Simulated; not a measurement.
Geometry (Å), basis def2-QZVPP:
```xyz
9

C     -1.07418    -0.21163    -0.02193
O     -0.80427    -1.25851    -0.41995
O      0.06884     0.79292     0.19071
H     -1.99935     0.30550     0.23785
C      1.50959     0.37524     0.11784
H      2.04526     1.24844    -0.23885
H      1.81242     0.05625     1.10994
H      1.53355    -0.43559    -0.60121
H     -0.12093     1.56836     0.75083
```

Output of a run of the program:

```
WARN dft: RAYON_NUM_THREADS=4 ignored (pool sized by the plan → 4); use --threads N
Functional definition: PBE0
integrals: 0.29 GiB planned
1020 factors; their error is unknown
mean field: 2.84 GiB planned
mean field evaluation 1: about -6225.3908 eV, gradient 8.2e1 eV
mean field evaluation 2: about -6212.8968 eV, gradient 1.2e2 eV
mean field evaluation 4: about -6236.4719 eV, gradient 9.4e0 eV
mean field evaluation 8: about -6236.6147 eV, gradient 1.8e-1 eV
mean field evaluation 16: about -6236.6154 eV, gradient 3.3e-5 eV
mean field -6236.61535526 eV, -229.1913869760 hartree, gradient 3.3e-5 eV, S^2 0.000000; 0 other end points of the search recorded, 0 dependent functions left out
reference -6236.61538461 eV, -229.1913880547 hartree; 16, 16 occupied and 362, 362 virtual orbitals, 1020 factors
Total energy: -6236.61538461 eV, -229.1913880547 hartree
```

Write an input that produces this run.

This is not unique; one that fits is 
```yaml
crystal:
  periodic: [false, false, false]
  atoms:
    - {symbol: C, position_ang: [-1.07418128, -0.21162505, -0.02193321]}
    - {symbol: O, position_ang: [-0.80426615, -1.25850516, -0.41995211]}
    - {symbol: O, position_ang: [0.06884204, 0.79292447, 0.19070633]}
    - {symbol: H, position_ang: [-1.99935379, 0.30549760, 0.23784596]}
    - {symbol: C, position_ang: [1.50958716, 0.37523867, 0.11783599]}
    - {symbol: H, position_ang: [2.04525726, 1.24843873, -0.23885472]}
    - {symbol: H, position_ang: [1.81242425, 0.05625082, 1.10994200]}
    - {symbol: H, position_ang: [1.53355499, -0.43558812, -0.60121075]}
    - {symbol: H, position_ang: [-0.12092511, 1.56836467, 0.75082691]}
basis:
  gaussian:
    orbitals: def2-QZVPP.json
hamiltonian:
  xc: {name: PBE0}
total_charge: 1
``` A basis named .json is the Basis Set Exchange file of that set.

Keys are those of the program.
